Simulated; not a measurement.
Nudged elastic band run: H4OSi

Input file:

```yaml
crystal:
  periodic: [false, false, false]
  atoms:
    - { symbol: Si, position_ang: [0.302121, -0.020314, 0.083176] }
    - { symbol: O, position_ang: [0.588895, -0.113652, 1.705496] }
    - { symbol: H, position_ang: [-0.166007, -0.174295, 2.28713] }
    - { symbol: H, position_ang: [1.618776, 0.054224, -0.566817] }
    - { symbol: H, position_ang: [-0.49251, 1.17612, -0.271667] }
    - { symbol: H, position_ang: [-0.430776, -1.203482, -0.418717] }
basis:
  gaussian: { orbitals: "6-31G*" }
hamiltonian:
  xc: { name: BHLYP }
neb:
  order_check: false
  images: 5
  f_tol: 0.05
  max_iterations: 60
  spring: 20.0
  final_atoms:
    - { symbol: Si, position_ang: [0.0220004, 0.16935995, -0.73897953] }
    - { symbol: O, position_ang: [0.93838051, 0.13454871, 1.13307461] }
    - { symbol: H, position_ang: [0.41827096, -0.30847152, 1.80823138] }
    - { symbol: H, position_ang: [1.79504939, -0.29647838, 1.09282285] }
    - { symbol: H, position_ang: [-1.00938103, 1.09920744, -0.14470356] }
    - { symbol: H, position_ang: [-0.74382123, -1.0795652, -0.33184475] }
  initial_path:
    images:
      - { positions_ang: [[0.302121, -0.020314, 0.083176], [0.588895, -0.113652, 1.705496], [-0.166007, -0.174295, 2.28713], [1.618776, 0.054224, -0.566817], [-0.49251, 1.17612, -0.271667], [-0.430776, -1.203482, -0.418717]] }
      - { positions_ang: [[0.20215112, -0.01331114, 0.0551046], [0.73697059, -0.07635765, 1.66068543], [-0.07003744, -0.21053991, 2.15928816], [1.62242092, 0.03593458, -0.26927075], [-0.55584879, 1.18177122, -0.34411657], [-0.5151574, -1.19889609, -0.44308988]] }
      - { positions_ang: [[0.10218124, -0.00630828, 0.02703321], [0.88504618, -0.03906331, 1.61587486], [0.02593213, -0.24678482, 2.03144633], [1.62606584, 0.01764515, 0.02827551], [-0.61918758, 1.18742243, -0.41656615], [-0.59953881, -1.19431018, -0.46746275]] }
      - { positions_ang: [[0.00221136, 0.00069457, -0.00103819], [1.03312176, -0.00176896, 1.57106429], [0.12190169, -0.28302972, 1.90360449], [1.62971075, -0.00064427, 0.32582176], [-0.68252637, 1.19307365, -0.48901572], [-0.68392021, -1.18972427, -0.49183563]] }
      - { positions_ang: [[0.00880771, 0.05691637, -0.24701864], [1.00154134, 0.04367026, 1.42506773], [0.22069145, -0.29151032, 1.87181346], [1.68482363, -0.09925564, 0.58148879], [-0.79147792, 1.16178491, -0.374245], [-0.70388722, -1.15300458, -0.43850534]] }
      - { positions_ang: [[0.01540406, 0.11313816, -0.49299908], [0.96996092, 0.08910949, 1.27907117], [0.31948121, -0.29999092, 1.84002242], [1.73993651, -0.19786701, 0.83715582], [-0.90042947, 1.13049618, -0.25947428], [-0.72385423, -1.11628489, -0.38517504]] }
      - { positions_ang: [[0.0220004, 0.16935995, -0.73897953], [0.93838051, 0.13454871, 1.13307461], [0.41827096, -0.30847152, 1.80823138], [1.79504939, -0.29647838, 1.09282285], [-1.00938103, 1.09920744, -0.14470356], [-0.74382123, -1.0795652, -0.33184475]] }
```

Command:

```bash
$ dft run input.yaml --threads 1 --pin off --max-ram 2048MiB --backend cpu --events-out ev --progress --plain --runs-dir out
```

Output, in part (warnings, iteration lines, the closing report on the highest movable image, with atoms numbered from 0):

```
NEB end point (image 0): max|allowed force component| = 2.476e-2 eV/Å (the criterion of neb.relax_end_points is 1.000e-2)
NEB end point (image 6): max|allowed force component| = 9.189e-3 eV/Å (the criterion of neb.relax_end_points is 1.000e-2)
NEB iter   1: max|band force component| = 6.609e0 eV/Å  barrier→ = 5.3933 eV  barrier← = 2.8792 eV  Δτ_max = 0.1919 Å  (153 SCF iters)
NEB iter   2: max|band force component| = 3.391e0 eV/Å  barrier→ = 4.2226 eV  barrier← = 1.7085 eV  Δτ_max = 0.1944 Å  (137 SCF iters)
NEB iter   3: max|band force component| = 1.649e0 eV/Å  barrier→ = 3.7512 eV  barrier← = 1.2371 eV  Δτ_max = 0.1929 Å  (134 SCF iters)
NEB iter   4: max|band force component| = 1.120e0 eV/Å  barrier→ = 3.6852 eV  barrier← = 1.1711 eV  Δτ_max = 0.1899 Å  (132 SCF iters)
NEB iter   5: max|band force component| = 1.088e0 eV/Å  barrier→ = 3.5753 eV  barrier← = 1.0613 eV  Δτ_max = 0.1917 Å  (134 SCF iters)
NEB iter   6: max|band force component| = 9.234e-1 eV/Å  barrier→ = 3.3531 eV  barrier← = 0.8391 eV  Δτ_max = 0.1958 Å  (138 SCF iters)
NEB iter   7: max|band force component| = 1.042e0 eV/Å  barrier→ = 3.0719 eV  barrier← = 0.5579 eV  Δτ_max = 0.1008 Å  (132 SCF iters)
NEB iter   8: max|band force component| = 1.232e0 eV/Å  barrier→ = 2.9849 eV  barrier← = 0.4709 eV  CI = image 4  Δτ_max = 0.1951 Å  (119 SCF iters)
NEB iter   9: max|band force component| = 1.720e0 eV/Å  barrier→ = 3.1922 eV  barrier← = 0.6782 eV  CI = image 4  Δτ_max = 0.2000 Å  (121 SCF iters)
NEB iter  10: max|band force component| = 2.177e0 eV/Å  barrier→ = 3.8047 eV  barrier← = 1.2907 eV  CI = image 4  Δτ_max = 0.0996 Å  (124 SCF iters)
NEB iter  11: max|band force component| = 1.880e0 eV/Å  barrier→ = 3.8543 eV  barrier← = 1.3402 eV  CI = image 4  Δτ_max = 0.2000 Å  (123 SCF iters)
NEB iter  12: max|band force component| = 3.238e0 eV/Å  barrier→ = 4.2005 eV  barrier← = 1.6864 eV  CI = image 4  Δτ_max = 0.0992 Å  (128 SCF iters)
NEB iter  13: max|band force component| = 2.782e0 eV/Å  barrier→ = 4.0077 eV  barrier← = 1.4936 eV  CI = image 4  Δτ_max = 0.1535 Å  (122 SCF iters)
NEB iter  14: max|band force component| = 8.343e-1 eV/Å  barrier→ = 3.8088 eV  barrier← = 1.2948 eV  CI = image 4  Δτ_max = 0.1181 Å  (123 SCF iters)
NEB iter  15: max|band force component| = 3.201e-1 eV/Å  barrier→ = 3.8073 eV  barrier← = 1.2933 eV  CI = image 4  Δτ_max = 0.0699 Å  (121 SCF iters)
NEB iter  16: max|band force component| = 2.258e-1 eV/Å  barrier→ = 3.7900 eV  barrier← = 1.2760 eV  CI = image 4  Δτ_max = 0.0482 Å  (116 SCF iters)
NEB iter  17: max|band force component| = 1.298e-1 eV/Å  barrier→ = 3.7856 eV  barrier← = 1.2715 eV  CI = image 4  Δτ_max = 0.0148 Å  (117 SCF iters)
NEB iter  18: max|band force component| = 7.470e-2 eV/Å  barrier→ = 3.7845 eV  barrier← = 1.2705 eV  CI = image 4  Δτ_max = 0.0073 Å  (116 SCF iters)
NEB iter  19: max|band force component| = 3.304e-2 eV/Å  barrier→ = 3.7841 eV  barrier← = 1.2701 eV  CI = image 4  Δτ_max = 0.0000 Å  (212 SCF iters)
Total energy: -9985.01502082 eV, -366.9425339287 hartree
Atom 0 at     0.154890     0.054760    -0.328647 Å, force     0.020412    -0.003798     0.016949 eV/Å
Atom 1 at     0.693075     0.178808     1.482950 Å, force    -0.017539    -0.013389    -0.008963 eV/Å
Atom 2 at     0.559563    -0.636639     1.979765 Å, force     0.007164     0.010609    -0.002040 eV/Å
Atom 3 at     1.525739    -0.010114     0.536930 Å, force    -0.005638     0.004319    -0.008838 eV/Å
Atom 4 at    -0.728073     1.230877    -0.522566 Å, force     0.001005    -0.003948     0.003090 eV/Å
Atom 5 at    -0.784695    -1.099092    -0.329831 Å, force    -0.005403     0.006207    -0.000198 eV/Å
Dipole moment:    -0.027321    -0.304297     0.173574 e Å
```

The run converged. Neighbouring images differ by up to 2.4 eV, so the band resolves the path poorly. Another band between the same ends (5 images) ends at a top of the same energy, where a vibrational analysis finds 1 clearly imaginary mode. The orbitals stay closed-shell, which can raise the energy where a bond breaks towards radicals; this wasn't checked here.

Final band (atoms are numbered from 1 in the order of the input):

| image | path coordinate (Å) | energy (eV) | Si1–H4 (Å) | O2–H4 (Å) |
| --- | --- | --- | --- | --- |
| 0 | 0.00 | 0.00 | 1.47 | 2.50 |
| 1 | 0.62 | 0.02 | 1.48 | 2.57 |
| 2 | 1.24 | 0.02 | 1.48 | 2.52 |
| 3 | 1.86 | 1.34 | 1.47 | 1.94 |
| 4 | 2.48 | 3.78 | 1.62 | 1.27 |
| 5 | 3.12 | 2.65 | 2.27 | 0.96 |
| 6 | 3.76 | 2.51 | 2.59 | 0.96 |

Time of the run: 84 s on 1 thread of Arm Neoverse V2, on a shared host, peak memory 0.088 GiB.
